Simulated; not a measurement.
Job for the program: R-SVWN5/def2-TZVPPD on CH3Cl (SMILES CCl). Files ending in .json are basis or fitting sets from the Basis Set Exchange.

Input:
```yaml
crystal:
  periodic: [false, false, false]
  atoms:
    - {symbol: C, position_ang: [-0.26932197, 1.08040423, -0.42773151]}
    - {symbol: Cl, position_ang: [-0.15216577, -0.70344389, -0.26954953]}
    - {symbol: H, position_ang: [-1.19973286, 1.31737333, -0.93468570]}
    - {symbol: H, position_ang: [-0.25586036, 1.51169137, 0.56865453]}
    - {symbol: H, position_ang: [0.58093530, 1.42792704, -1.00660750]}
basis:
  gaussian:
    orbitals: def2-TZVPPD.json
hamiltonian:
  xc: {name: SVWN5}
scf: {lower_state_search: off}
```

The head of its log:

```
WARN dft: RAYON_NUM_THREADS=1 ignored (pool sized by the plan → 1); use --threads N
Functional definition: SVWN5
these checks for a lower state are left out or cut short: stability, starts, cluster_reference, orbital_swaps, neighbouring_geometries, increment
integrals: 0.04 GiB planned
675 factors; their error is unknown
mean field: 0.37 GiB planned
mean field evaluation 1: about -13552.0230 eV, gradient 5.4e1 eV
mean field evaluation 2: about -13541.0221 eV, gradient 7.9e1 eV
```

### Question
Give the final energy of this run.

### Answer
-498.2659 hartree.
